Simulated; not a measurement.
**CH3FMg: harmonic frequencies at the relaxed geometry**

At which frequencies does CH3FMg vibrate? Aim: harmonic frequencies at the relaxed geometry, for CH3FMg, run from a script.

Program: the Python package of the program. Level of theory: PBE0/6-31G*. These are calculated values, not measurements.

### 1 The system

Bond lengths: C1–Mg2 2.231 Å, Mg2–F3 1.991 Å, C1–H4 1.046 Å, C1–H5 1.085 Å, C1–H6 1.116 Å. Angles: C1–Mg2–F3 179.3°, Mg2–C1–H4 109.3°, Mg2–C1–H5 106.7°, Mg2–C1–H6 105.0°, H4–C1–H5 111.0°, H4–C1–H6 111.6°, H5–C1–H6 112.9°.

ch3fmg.xyz, read by the script:

```xyz
6

C     0.61410   -0.53840    0.43360
Mg   -0.87500    0.72500   -0.64490
F    -2.20580    1.83590   -1.62340
H     0.19440   -1.47620    0.63150
H     1.47730   -0.62900   -0.21790
H     0.83690    0.01870    1.37480
```

### 2 The script

Contents of freq_ch3fmg.py:

```python
# -*- coding: utf-8 -*-
"""Vibrations of CH3FMg."""

import logging
import sys

import dft as az
from ase import Atoms
from ase.thermochemistry import IdealGasThermo
import numpy as np

logging.basicConfig(stream=sys.stdout, format="%(name)s: %(message)s")
log = logging.getLogger("calc")
log.setLevel(logging.INFO)

system = az.Crystal.molecule_from_extxyz("ch3fmg.xyz")

calc = (
    system.calculation()
    .basis(gaussian="6-31G*")
    .functional("PBE0")
)
symbols = [site.symbol for site in system.cartesian_sites]
start = np.array([site.position_ang for site in system.cartesian_sites], dtype=float)
data = calc.relax(force_tolerance=0.003, max_steps=100).run().report
end = np.array(data["positions_ang"])

log.info("final positions (A) and the move of each atom")
for symbol, xyz, old in zip(symbols, end, start):
    log.info(f"{symbol:2s} {xyz[0]:10.5f} {xyz[1]:10.5f} {xyz[2]:10.5f}   {np.linalg.norm(xyz - old):7.4f}")

# same settings at the minimum
minimum = az.Crystal.molecule()
for symbol, xyz in zip(symbols, end):
    minimum = minimum.atom(symbol, xyz.tolist())
vibrating = minimum.calculation().basis(gaussian="6-31G*").functional("PBE0").phonons(temperatures=(100, 500, 100))
vib = vibrating.run().report["vibrations"]
sums = vib["harmonic_sums"]
modes = [m["omega_inv_cm"] for m in sums["modes_at_gamma"] if m["rigid_motion"] == "no"]
for number, w in enumerate(modes, start=1):
    log.info(f"mode {number:2d} {w:9.1f} 1/cm {w / 8065.544 * 1000:8.2f} meV")
print("imaginary modes:", sum(w < 0 for w in modes), " zero-point energy:", round(sums["zero_point_energy_ev"], 4), "eV")
# rigid rotor and ideal gas, symmetry number taken as one
gas = IdealGasThermo(vib_energies=[w / 8065.544 for w in modes if w > 0], geometry="linear" if len(modes) == 3 * len(symbols) - 5 else "nonlinear",
                     atoms=Atoms(symbols, positions=end), symmetrynumber=1, spin=0.0)
log.info(f"H(298 K) - E = {gas.get_enthalpy(298.15, verbose=False):.4f} eV")
log.info(f"S(298 K, 1 bar) = {96485.33 * gas.get_entropy(298.15, 1e5, verbose=False):.1f} J/(mol K) with symmetry number 1")
```

### 3 The calls as engine input

The package turns the script's settings into the engine's input (first run):

```yaml
crystal:
  periodic: [false, false, false]
  atoms:
    - { symbol: C, position_ang: [0.6141, -0.5384, 0.4336] }
    - { symbol: Mg, position_ang: [-0.875, 0.725, -0.6449] }
    - { symbol: F, position_ang: [-2.2058, 1.8359, -1.6234] }
    - { symbol: H, position_ang: [0.1944, -1.4762, 0.6315] }
    - { symbol: H, position_ang: [1.4773, -0.629, -0.2179] }
    - { symbol: H, position_ang: [0.8369, 0.0187, 1.3748] }
basis:
  gaussian:
    orbitals: "6-31G*"
hamiltonian:
  xc: pbe0
relax:
  f_tol: 0.003
  max_steps: 100
```

### 4 Running it

Command:

```sh
> python freq_ch3fmg.py
```

The log of the run:

```text
calc: final positions (A) and the move of each atom
calc: C     0.53173   -0.44633    0.37451    0.1369
calc: Mg   -0.86299    0.71155   -0.64160    0.0183
calc: F    -2.03516    1.68479   -1.49525    0.2615
calc: H     0.13725   -1.44288    0.60638    0.0708
calc: H     1.44571   -0.58740   -0.21473    0.0523
calc: H     0.82536    0.01627    1.32439    0.0518
calc: mode  1     127.1 1/cm    15.76 meV
calc: mode  2     127.1 1/cm    15.76 meV
calc: mode  3     479.3 1/cm    59.43 meV
calc: mode  4     619.5 1/cm    76.81 meV
calc: mode  5     619.5 1/cm    76.81 meV
calc: mode  6     806.3 1/cm    99.96 meV
calc: mode  7    1204.1 1/cm   149.29 meV
calc: mode  8    1488.2 1/cm   184.51 meV
calc: mode  9    1488.2 1/cm   184.52 meV
calc: mode 10    3059.5 1/cm   379.34 meV
calc: mode 11    3147.1 1/cm   390.19 meV
calc: mode 12    3147.1 1/cm   390.19 meV
imaginary modes: 0  zero-point energy: 1.0113 eV
calc: H(298 K) - E = 1.1688 eV
calc: S(298 K, 1 bar) = 285.9 J/(mol K) with symmetry number 1
```

It took 41 s on 1 thread of Arm Neoverse V2, shared host; peak memory 0.25 GiB.

### 5 What changed from run to run

The engine's inputs for the other runs:

Run 2, against run 1:

```diff
@@ -4,6 +4,6 @@
-    - { symbol: C, position_ang: [0.6141, -0.5384, 0.4336] }
-    - { symbol: Mg, position_ang: [-0.875, 0.725, -0.6449] }
-    - { symbol: F, position_ang: [-2.2058, 1.8359, -1.6234] }
-    - { symbol: H, position_ang: [0.1944, -1.4762, 0.6315] }
-    - { symbol: H, position_ang: [1.4773, -0.629, -0.2179] }
-    - { symbol: H, position_ang: [0.8369, 0.0187, 1.3748] }
+    - { symbol: C, position_ang: [0.5317290772346124, -0.44633196297624145, 0.374513971089914] }
+    - { symbol: Mg, position_ang: [-0.86299401366576, 0.7115500035832936, -0.6416001397325759] }
+    - { symbol: F, position_ang: [-2.035161977587329, 1.6847910048361066, -1.4952514850702412] }
+    - { symbol: H, position_ang: [0.1372529175984051, -1.4428814511979313, 0.6063844172297667] }
+    - { symbol: H, position_ang: [1.4457147205058805, -0.5874016882467027, -0.214733515878013] }
+    - { symbol: H, position_ang: [0.8253592759141913, 0.01627409400147493, 1.3243867523611494] }
@@ -15,3 +15,5 @@
-relax:
-  f_tol: 0.003
-  max_steps: 100
+phonons:
+  temperatures:
+    t_min: 100.0
+    t_max: 500.0
+    t_step: 100.0
```

Lines on the test bed's own set-up are left out of the output.

A comment line of the script is reworded here; the code is as run.

### 6 The runs side by side

From the records of these 2 runs:

```
run  kind of run  energy from run 2 (eV)  SCF cycles in all  CPU time (s)
  1   relaxation                  0.0000                 60           9.1
  2      phonons                  0.0000                230            31
```

### 7 The relaxation of run 1, step by step

Step by step:

| step | E - E(step 1) (eV) | largest force component (eV/Å) |
| --- | --- | --- |
| 1 | 0.0000 | 2.8573 |
| 2 | -0.5368 | 1.1481 |
| 3 | -0.6147 | 0.7474 |
| 4 | -0.6411 | 0.0480 |
| 5 | -0.6418 | 0.0080 |
| 6 | -0.6418 | 0.0002 |

Step 1 is the start.

Before: Bond lengths: C1–Mg2 2.231 Å, Mg2–F3 1.991 Å, C1–H4 1.046 Å, C1–H5 1.085 Å, C1–H6 1.116 Å. Angles: C1–Mg2–F3 179.3°, Mg2–C1–H4 109.3°, Mg2–C1–H5 106.7°, Mg2–C1–H6 105.0°, H4–C1–H5 111.0°, H4–C1–H6 111.6°, H5–C1–H6 112.9°.

After: Bond lengths: C1–Mg2 2.078 Å, Mg2–F3 1.746 Å, C1–H4 1.097 Å, C1–H5 1.097 Å, C1–H6 1.097 Å. Angles: C1–Mg2–F3 180.0°, Mg2–C1–H4 111.6°, Mg2–C1–H5 111.6°, Mg2–C1–H6 111.6°, H4–C1–H5 107.3°, H4–C1–H6 107.3°, H5–C1–H6 107.3°.

### 8 Harmonic frequencies

Frequencies (cm⁻¹; negative: imaginary): 127, 127, 479, 620, 620, 806, 1204, 1488, 1488, 3060, 3147, 3147.

### 9 Outcome

```
                             quantity        value
                        runs compared            2
     moves of the relaxation of run 1            5
               energy gained in run 1     0.642 eV
last largest force component of run 1  0.0002 eV/Å
                    highest frequency    3147 cm⁻¹
                      imaginary modes            0
                    zero-point energy     1.011 eV
```

Run 1: After 5 moves the largest shift is 0.261 Å, of atom 3 (F). All frequencies are real, so the geometry is a minimum. The values are harmonic; measured fundamentals also hold anharmonic shifts, mostly downward for stretches. The frequencies are harmonic and unscaled, in a modest basis. The entropy takes a symmetry number of 1; a symmetric molecule's is lower by R ln(sigma).
